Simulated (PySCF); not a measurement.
Level of theory and proton affinities: acetic acid

Structure: `CC(=O)O` (C2H4O2). Atom numbers as in the mapped SMILES `[CH3:1][C:2](=[O:3])[OH:4]`.

All levels share the PBE0-D3(BJ)/def2-SVP structures and the PBE0-D3(BJ)/def2-SVP thermal terms; only the single-point energies (PySCF) change. Values are proton affinities (298 K, kJ/mol).

Measured (NIST Chemistry WebBook): proton affinity (−ΔH) 784 kJ/mol.

| level | O3 | time |
| --- | --- | --- |
| PBE0-D3(BJ)/ma-def2-SVP | 790 | 3 s |
| BP86-D3(BJ)/def2-TZVP | 794 | 16 s |
| B3LYP-D3(BJ)/def2-TZVP | 795 | 6.8 s |
| PBE0-D3(BJ)/6-311++G(2d,2p) | 799 | 6.7 s |
| BHandHLYP/def2-TZVP | 800 | 5.8 s |
| PBE0-D3(BJ)/def2-TZVP | 801 | – |
| PBE0-D3(BJ)/pcseg-2 | 802 | 8.3 s |
| TPSSh-D3(BJ)/def2-TZVP (grid 3) | 803 | 17 s |
| PBE0-D3(BJ)/def2-TZVPP | 805 | 9.3 s |
| PBE0-D3(BJ)/def2-SVP | 807 | 2.5 s |
| PBE0-D3(BJ)/cc-pVDZ | 811 | 2.6 s |

Times are wall times for all single points of a level on 1 thread of Arm Neoverse V1, a shared host; the dash marks the run that also made the structures. BP86 ran on a slower path of this set-up, which computes the density-fitting integrals anew in every SCF cycle while the other levels store them. So the times needn't show the usual order of cost, and those levels read slower than they are.

The spread: 21 kJ/mol, from 790 to 811.

Known limits: O4 is not listed: the run failed or kept an imaginary mode, or the ion rearranged or equalled another; a site not listed may be the best one.
